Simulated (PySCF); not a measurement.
**SMILES C=C=C=CC, C5H6**

Molfile (atoms numbered from 1):
```
C5H6
     RDKit          3D

 11 10  0  0  0  0  0  0  0  0999 V2000
    2.8668    0.1045    0.0163 C   0  0  0  0  0  0  0  0  0  0  0  0
    1.5653    0.2596   -0.0163 C   0  0  0  0  0  0  0  0  0  0  0  0
    0.3104    0.4080   -0.0476 C   0  0  0  0  0  0  0  0  0  0  0  0
   -0.9935    0.5591   -0.0803 C   0  0  0  0  0  0  0  0  0  0  0  0
   -1.9821   -0.5548    0.0065 C   0  0  0  0  0  0  0  0  0  0  0  0
    3.5383    0.9542   -0.0514 H   0  0  0  0  0  0  0  0  0  0  0  0
    3.3140   -0.8795    0.1120 H   0  0  0  0  0  0  0  0  0  0  0  0
   -1.3919    1.5680   -0.1778 H   0  0  0  0  0  0  0  0  0  0  0  0
   -1.4865   -1.5201    0.1031 H   0  0  0  0  0  0  0  0  0  0  0  0
   -2.6462   -0.4139    0.8653 H   0  0  0  0  0  0  0  0  0  0  0  0
   -2.6184   -0.5747   -0.8841 H   0  0  0  0  0  0  0  0  0  0  0  0
  1  2  2  0
  2  3  2  0
  3  4  2  0
  4  5  1  0
  1  6  1  0
  1  7  1  0
  4  8  1  0
  5  9  1  0
  5 10  1  0
  5 11  1  0
M  END
```

Level of theory: quadratic response CAM-B3LYP/def2-TZVPD first hyperpolarisability, Taylor convention, gas phase in PySCF. Geometry: PBE0-D3(BJ)/def2-TZVP.

Give the tensor of the static β(0;0,0) in the axes of these coordinates.

In au, Taylor convention; rows are the first index (the induced dipole):
```
       xx     yy     zz     xy     xz    yz
x  -127.8   -1.7  -24.4  -20.6   +0.7  -2.3
y   -20.6  +13.4   -1.0   -1.7   -2.3  -1.5
z    +0.7   -1.5   -0.8   -2.3  -24.4  -1.0
```
Norm of βᵢ = ⅓ Σⱼ (βᵢⱼⱼ + βⱼᵢⱼ + βⱼⱼᵢ): 154.2 au, hyper-Rayleigh value 60.7 au.

The PySCF run behind this (11 atoms in its input) took 26 s of wall time on one thread of Intel Xeon Platinum 8488C, with a peak memory of 0.83 GiB. The host was shared, so the time is rough.
